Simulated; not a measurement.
A run for the program: R-PBE0/def2-TZVPPD on CH2O2 (SMILES O=CO) with ghost functions, monomers drawn apart or pushed together. Files ending in .json are basis or fitting sets from the Basis Set Exchange.

Input:
```yaml
crystal:
  periodic: [false, false, false]
  atoms:
    - {symbol: O, position_ang: [-1.10549685, -0.93773567, 4.41334585]}
    - {symbol: C, position_ang: [-0.41531876, -0.07518282, 4.88534953]}
    - {symbol: O, position_ang: [0.39977092, 0.73332976, 4.20345867]}
    - {symbol: H, position_ang: [-0.36684247, 0.16159656, 5.95639138]}
    - {symbol: H, position_ang: [0.34656937, 0.51142644, 3.25139146]}
basis:
  gaussian:
    orbitals: def2-TZVPPD.json
    ghost_atoms:
      - {symbol: C, position_ang: [0.57984850, 0.20706780, -0.08788146]}
      - {symbol: C, position_ang: [-0.17331032, -0.55440019, 0.45032234]}
      - {symbol: H, position_ang: [1.24333082, 0.87422337, -0.58317410]}
      - {symbol: H, position_ang: [-0.83124366, -1.21117353, 0.97044363]}
hamiltonian:
  xc: {name: PBE0}
scf: {lower_state_search: off}
```

Program output:

```
WARN dft: RAYON_NUM_THREADS=2 ignored (pool sized by the plan → 2); use --threads N
Functional definition: PBE0
these checks for a lower state are left out or cut short: stability, starts, cluster_reference, orbital_swaps, neighbouring_geometries, increment
integrals: 0.14 GiB planned
1076 factors; their error is unknown
mean field: 1.34 GiB planned
mean field evaluation 1: about -5155.9986 eV, gradient 5.3e1 eV
mean field evaluation 2: about -5149.6212 eV, gradient 8.0e1 eV
mean field evaluation 4: about -5160.4058 eV, gradient 4.6e0 eV
mean field evaluation 8: about -5160.4370 eV, gradient 3.3e-2 eV
mean field evaluation 16: about -5160.4487 eV, gradient 5.3e-6 eV
mean field -5160.44873563 eV, -189.6429931567 hartree, gradient 5.3e-6 eV, S^2 0.000000; 0 other end points of the search recorded, 0 dependent functions left out
reference -5160.44877289 eV, -189.6429945259 hartree; 12, 12 occupied and 247, 247 virtual orbitals, 1076 factors
Total energy: -5160.44877289 eV, -189.6429945259 hartree
Checks for a lower state left out: stability, starts, cluster_reference, orbital_swaps, neighbouring_geometries, increment
```

The calculation finished and met its thresholds.

Cost: around 5 core-seconds (rough).
